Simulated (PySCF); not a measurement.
These 2 structures share the formula C3H4O2. Theory: PySCF, PBE0-D3(BJ)/def2-SVP geometry optimisation, gas phase. Energies are electronic, without zero-point or thermal terms, for one conformer each. No frequencies were run at this level. Point groups hold within 0.08 Å.

Question: Rank from lowest to highest electronic energy at this level (kcal/mol).
A. `[CH2:1]=[CH:2][O:3][CH:4]=[O:5]` with C1–C2–O3–C4 -179°, C2–O3–C4–O5 -1°
B. `[O:1]=[CH:2][C@H:3]1[CH2:4][O:5]1` with O1–C2–C3–C4 137°

Answer: A (0.0), B (22.3).

As drawn, the lower has a C(=O)–O unit and a C=C bond outside aromatic rings, which the higher lacks; the higher has a three-membered ring, which the lower lacks.

| SMILES | E (Eh) | E rel (kcal/mol) | dipole (D) | point group | A, B, C (MHz) |
| --- | --- | --- | --- | --- | --- |
| C=COC=O | -266.65309 | 0.0 | 1.47 | Cs | 20938, 3185, 2764 |
| O=C[C@H]1CO1 | -266.61749 | 22.3 | 2.41 | C1 | 18626, 3279, 3152 |

Timing: of two timed runs behind this (PBE0-D3(BJ)/def2-SVP geometry optimisation; inputs of 9 atoms), the shorter needed 13 s of wall time and the longer 24 s, on one thread (processor not recorded).
